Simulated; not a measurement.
Molecule: methanedithione, CS$_{2}$ (charge 0, singlet). SMILES: C([S-])#[S+]
Geometry: optimised at B3LYP-D3(BJ)/def2-TZVP.

Parts of the frozen-core correlation energy in STO-3G (hartree). Frozen orbitals: 11; correlated occupied orbitals by spin: 8 and 8; virtual: 4 and 4. Spin-orbit coupling is left out. No relativistic terms. The program attaches cautions to this run: large difference.

| term | value |
|---|---|
| reference (HF) | -823.72290 |
| MP2 opposite-spin | ? |
| MP2 same-spin | -0.04734 |
| CCSD correlation | ? |
| (T) | ? |
| FCI minus CCSD(T) | -0.00131 |
| T1 diagnostic | 0.019 |
| largest doubles amplitude | 0.093 |

**Question.** Some entries are withheld; supply them.

**Answer.** 
- MP2 opposite-spin, value: -0.12317
- CCSD correlation, value: -0.16344
- (T), value: -0.01531
